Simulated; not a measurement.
Job for the program: R-PBE0/def2-TZVPPD on CH4O (SMILES CO) with ghost functions, monomers drawn apart or pushed together. Files ending in .json are basis or fitting sets from the Basis Set Exchange.

Input:
```yaml
crystal:
  periodic: [false, false, false]
  atoms:
    - {symbol: C, position_ang: [0.25214512, 0.76508961, 3.33131736]}
    - {symbol: O, position_ang: [0.38510782, -0.52422325, 2.72838646]}
    - {symbol: H, position_ang: [-0.73544367, 1.19628973, 3.14803875]}
    - {symbol: H, position_ang: [1.00072163, 1.40367584, 2.86737669]}
    - {symbol: H, position_ang: [0.43997967, 0.72136488, 4.40751166]}
    - {symbol: H, position_ang: [-0.28094921, -1.11366642, 3.09703509]}
basis:
  gaussian:
    orbitals: def2-TZVPPD.json
    ghost_atoms:
      - {symbol: O, position_ang: [-0.11369052, 0.04845715, -0.30979126]}
      - {symbol: H, position_ang: [0.66019627, -0.16211307, -0.84043802]}
      - {symbol: H, position_ang: [0.09777243, -0.25650983, 0.58883937]}
hamiltonian:
  xc: {name: PBE0}
scf: {lower_state_search: off}
```

The head of its log:

```
WARN dft: RAYON_NUM_THREADS=2 ignored (pool sized by the plan → 2); use --threads N
Functional definition: PBE0
these checks for a lower state are left out or cut short: stability, starts, cluster_reference, orbital_swaps, neighbouring_geometries, increment
integrals: 0.09 GiB planned
880 factors; their error is unknown
mean field: 0.93 GiB planned
mean field evaluation 1: about -3142.3463 eV, gradient 4.8e1 eV
mean field evaluation 2: about -3138.3068 eV, gradient 6.8e1 eV
```

Task: Give the final energy of this run.

Result: -115.6413 hartree.
